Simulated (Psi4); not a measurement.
# C2H4O2 (methyl formate) at HF/STO-3G

What is the vertical electron affinity of C2H4O2 (methyl formate) at HF/STO-3G? 

Program for the calculation: Psi4 1.11.

### Step 1. The structure to begin with

C2H4O2: 8 atoms, total charge 0, spin state singlet. SMILES: `COC=O`. The coordinates come from a PBE0-D4/def2-TZVP relaxation. This is one conformer, not always the lowest.

Bond lengths: C1–O2 1.427 Å, O2–C3 1.330 Å, C3–O4 1.196 Å, C1–H5 1.091 Å, C1–H6 1.087 Å, C1–H7 1.091 Å, C3–H8 1.100 Å. Angles: C1–O2–C3 115.2°, O2–C3–O4 125.8°, O2–C1–H5 110.5°, O2–C1–H6 105.9°, O2–C1–H7 110.5°, O2–C3–H8 109.2°, O4–C3–H8 125.0°, H5–C1–H6 110.6°, H5–C1–H7 108.9°, H6–C1–H7 110.6°.

### Step 2. A single-point energy at HF/STO-3G

c2h4o2.json

```json
{
  "schema_name": "qcschema_input",
  "schema_version": 1,
  "molecule": {
    "schema_name": "qcschema_molecule",
    "schema_version": 2,
    "symbols": ["C", "O", "C", "O", "H", "H", "H", "H"],
    "geometry": [0.02362158, 1.91618229, -0.21486186, 0.12415501, -0.17328789, 1.4883483, 0.03118048, -2.44114821, 0.40950365, -0.12509987, -2.8434709, -1.80884585, -1.73193399, 1.88235619, -1.29427342, 0.11810788, 3.60068416, 0.95733525, 1.61363714, 1.85514414, -1.52482001, 0.12094247, -3.90436315, 1.88235619],
    "molecular_charge": 0,
    "molecular_multiplicity": 1,
    "fix_symmetry": "c1",
    "fix_com": true,
    "fix_orientation": true
  },
  "driver": "energy",
  "model": {
    "method": "hf",
    "basis": "STO-3G"
  },
  "keywords": {
    "puream": true,
    "e_convergence": 1e-09,
    "d_convergence": 1e-08,
    "scf_type": "pk",
    "scf_properties": ["LOWDIN_CHARGES", "MULLIKEN_CHARGES", "DIPOLE"]
  }
}
```

Run with:

```console
$ psi4 --qcschema c2h4o2.json -n 1 --memory 1600MB
```

stdout:

```text
[...]
  Running in c1 symmetry.
[...]
  Nuclear repulsion =  122.958865073262530
[...]
  Multiplicity = 1
[...]
  Nalpha       = 16
  Nbeta        = 16
[...]
    Number of basis functions: 24
[...]
   @RHF iter   1:  -224.63749584052886   -2.44812e+00   1.99169e-02 ADIIS/DIIS
[...]
   @RHF iter  12:  -224.79465248286448    0.00000e+00   1.38284e-09 DIIS
[...]
    Orbital Energies [Eh]
    ---------------------
    Doubly Occupied:
       1A    -20.318739     2A    -20.269078     3A    -11.180837
       4A    -11.113990     5A     -1.401972     6A     -1.297812
       7A     -0.934113     8A     -0.757020     9A     -0.667328
      10A     -0.618879    11A     -0.576022    12A     -0.540077
      13A     -0.497855    14A     -0.433717    15A     -0.354975
      16A     -0.346106
[...]
  @RHF Final Energy:  -224.79465248286448
   => Energetics <=
    Nuclear Repulsion Energy =            122.9588650732625297
    One-Electron Energy =                -552.8899918773036006
    Two-Electron Energy =                 205.1364743211765926
    Total Energy =                       -224.7946524828644783
[...]
 Multipole Moments:
 ------------------------------------------------------------------------------------
     Multipole            Electronic (a.u.)      Nuclear  (a.u.)        Total (a.u.)
 ------------------------------------------------------------------------------------
 L = 1.  Multiply by 2.5417464519 to convert [e a0] to [Debye]
 Dipole X            :         -0.4225831            0.4420070            0.0194238
 Dipole Y            :         24.2133492          -23.8500445            0.3633047
 Dipole Z            :          1.6146317           -1.3755316            0.2391000
 Magnitude           :                                                    0.4353578
[...]
  Mulliken Charges: (a.u.)
   Center  Symbol    Alpha    Beta     Spin     Total
       1     C     3.02885  3.02885  0.00000 -0.05771
       2     O     4.12923  4.12923  0.00000 -0.25846
       3     C     2.86216  2.86216  0.00000  0.27568
       4     O     4.13265  4.13265  0.00000 -0.26530
       5     H     0.46130  0.46130  0.00000  0.07739
       6     H     0.45808  0.45808  0.00000  0.08383
       7     H     0.46130  0.46130  0.00000  0.07740
       8     H     0.46642  0.46642  0.00000  0.06716
   Total alpha = 16.00000, Total beta = 16.00000, Total charge = -0.00000
[...]
```

The result, in JSON:

```text
{
 "driver": "energy",
 "model": {
  "method": "hf",
  "basis": "STO-3G"
 },
 "success": true,
 "return_result": -224.79465248286448,
 "properties": {
  "calcinfo_nbasis": 24,
  "calcinfo_nmo": 24,
  "calcinfo_nalpha": 16,
  "calcinfo_nbeta": 16,
  "calcinfo_natom": 8,
  "nuclear_repulsion_energy": 122.95886507326253,
  "return_energy": -224.79465248286448,
  "scf_one_electron_energy": -552.8899918773036,
  "scf_two_electron_energy": 205.1364743211766,
  "scf_dipole_moment": [0.019423846957865087, 0.36330468177775543, 0.239100009041596],
  "scf_total_energy": -224.79465248286448,
  "scf_iterations": 12
 }
}
```

Wall time 1.8 s (1 thread of Intel Xeon Platinum 8488C (Sapphire Rapids), shared host); peak memory 0.18 GiB.

### Step 3. The doublet anion: energy and gradient at UHF/STO-3G

job.json

```json
{
 "schema_name": "qcschema_input",
 "schema_version": 1,
 "molecule": {
  "schema_name": "qcschema_molecule",
  "schema_version": 2,
  "symbols": ["C", "O", "C", "O", "H", "H", "H", "H"],
  "geometry": [0.02362158, 1.91618229, -0.21486186, 0.12415501, -0.17328789, 1.4883483, 0.03118048, -2.44114821, 0.40950365, -0.12509987, -2.8434709, -1.80884585, -1.73193399, 1.88235619, -1.29427342, 0.11810788, 3.60068416, 0.95733525, 1.61363714, 1.85514414, -1.52482001, 0.12094247, -3.90436315, 1.88235619],
  "molecular_charge": -1,
  "molecular_multiplicity": 2,
  "fix_symmetry": "c1"
 },
 "driver": "gradient",
 "model": {
  "method": "scf",
  "basis": "STO-3G"
 },
 "keywords": {
  "reference": "uhf",
  "puream": true,
  "e_convergence": 1e-09,
  "d_convergence": 1e-08,
  "scf_type": "pk",
  "maxiter": 200
 }
}
```

Run with:

```console
$ psi4 --qcschema job.json -n 1 --memory 1600MB
```

stdout (excerpt; [...] marks lines left out):

```text
[...]
  Running in c1 symmetry.
[...]
  Nuclear repulsion =  122.958865073262530
[...]
  Multiplicity = 2
[...]
  Nalpha       = 17
  Nbeta        = 16
[...]
    Number of basis functions: 24
[...]
   @UHF iter   1:  -224.39244827077718   -2.20307e+00   1.58006e-02 DIIS/ADIIS
[...]
   @UHF iter  15:  -224.51825876129561   -2.27374e-13   5.82974e-09 DIIS
[...]
   @S^2 Observed:                7.540293905E-01
[...]
  @UHF Final Energy:  -224.51825876129561
   => Energetics <=
    Nuclear Repulsion Energy =            122.9588650732625297
    One-Electron Energy =                -564.0499953462333451
    Two-Electron Energy =                 216.5728715116752028
    Total Energy =                       -224.5182587612956127
  UHF NO Occupations:
  HONO-2 :   15  A 1.9996713
  HONO-1 :   16  A 1.9985179
[...]
 Multipole Moments:
 ------------------------------------------------------------------------------------
     Multipole            Electronic (a.u.)      Nuclear  (a.u.)        Total (a.u.)
 ------------------------------------------------------------------------------------
 L = 1.  Multiply by 2.5417464519 to convert [e a0] to [Debye]
 Dipole X            :         -0.0088993            0.0345717            0.0256724
 Dipole Y            :         -2.0089302            3.3892693            1.3803391
 Dipole Z            :          0.1075545            0.1012125            0.2087670
 Magnitude           :                                                    1.3962731
[...]
  -Total Gradient:
     Atom            X                  Y                   Z
    ------   -----------------  -----------------  -----------------
       1       -0.000765292369     0.037811735144    -0.015949528203
       2       -0.007553909977    -0.160526737872    -0.090520436043
       3       -0.007330115588     0.120992540344    -0.120819074023
       4        0.015248573504     0.036584160550     0.216821721416
       5        0.002030661905    -0.008217324576     0.006903249733
       6        0.000195709318    -0.010494707798     0.004077221360
       7       -0.001227903922    -0.008198321602     0.007159706295
       8       -0.000597722870    -0.007951344189    -0.007672860536
[...]
```

The result, in JSON:

```text
{
 "driver": "gradient",
 "model": {
  "method": "scf",
  "basis": "STO-3G"
 },
 "success": true,
 "return_result": [-0.0007652923685052093, 0.037811735143563084, -0.015949528202615568, -0.007553909977231731, -0.16052673787219157, -0.09052043604330962, -0.007330115588476118, 0.12099254034362171, -0.12081907402253428, 0.015248573504314827, 0.03658416054960312, 0.21682172141613326, 0.0020306619046031593, -0.008217324575571776, 0.0069032497327073394, 0.0001957093177560737, -0.010494707798103076, 0.004077221360457434, -0.0012279039224419586, -0.00819832160226873, 0.0071597062953080715, -0.0005977228700544679, -0.007951344188775022, -0.007672860535937603],
 "properties": {
  "calcinfo_nbasis": 24,
  "calcinfo_nmo": 24,
  "calcinfo_nalpha": 17,
  "calcinfo_nbeta": 16,
  "calcinfo_natom": 8,
  "nuclear_repulsion_energy": 122.95886507326253,
  "return_energy": -224.5182587612956,
  "return_gradient": [-0.0007652923685052093, 0.037811735143563084, -0.015949528202615568, -0.007553909977231731, -0.16052673787219157, -0.09052043604330962, -0.007330115588476118, 0.12099254034362171, -0.12081907402253428, 0.015248573504314827, 0.03658416054960312, 0.21682172141613326, 0.0020306619046031593, -0.008217324575571776, 0.0069032497327073394, 0.0001957093177560737, -0.010494707798103076, 0.004077221360457434, -0.0012279039224419586, -0.00819832160226873, 0.0071597062953080715, -0.0005977228700544679, -0.007951344188775022, -0.007672860535937603],
  "scf_one_electron_energy": -564.0499953462333,
  "scf_two_electron_energy": 216.5728715116752,
  "scf_dipole_moment": [0.025672432207356377, 1.3803390698020275, 0.20876696871455203],
  "scf_total_energy": -224.5182587612956,
  "scf_total_gradient": [-0.0007652923685052093, 0.037811735143563084, -0.015949528202615568, -0.007553909977231731, -0.16052673787219157, -0.09052043604330962, -0.007330115588476118, 0.12099254034362171, -0.12081907402253428, 0.015248573504314827, 0.03658416054960312, 0.21682172141613326, 0.0020306619046031593, -0.008217324575571776, 0.0069032497327073394, 0.0001957093177560737, -0.010494707798103076, 0.004077221360457434, -0.0012279039224419586, -0.00819832160226873, 0.0071597062953080715, -0.0005977228700544679, -0.007951344188775022, -0.007672860535937603],
  "scf_iterations": 15
 }
}
```

Wall time 1.9 s (1 thread of Intel Xeon Platinum 8488C (Sapphire Rapids), shared host); peak memory 0.18 GiB.

### Step 4. Results

At HF/STO-3G:

| quantity | value |
| --- | --- |
| singlet C2H4O2: total energy | -224.79465 Eh |
| singlet C2H4O2: dipole moment | 1.11 D |
| singlet C2H4O2: HOMO energy | -9.42 eV |
| singlet C2H4O2: LUMO energy | 8.57 eV |
| singlet C2H4O2: HOMO–LUMO gap | 17.99 eV |
| doublet anion: total energy | -224.51826 Eh |
| doublet anion: HOMO energy (highest over α and β) | 6.58 eV |
| doublet anion: LUMO energy (lowest over α and β) | 22.01 eV |
| doublet anion: ⟨S²⟩ | 0.754 |
| doublet anion: largest force on an atom | 11.334 eV/Å |
| vertical electron affinity (to the doublet anion) | -7.521 eV |

The anion lies 7.52 eV (726 kJ/mol) above the neutral: the electron isn't bound at this level, and such a value depends on the basis. Without diffuse functions anions come out too high. Hartree–Fock misses the correlation that binds many anions. In a minimal basis such a difference can be off by several eV, whatever the method. The HOMO (doublet anion) lies at positive energy, 6.58 eV: the electron is unbound at this level or held by a compact basis; values depend on the basis.
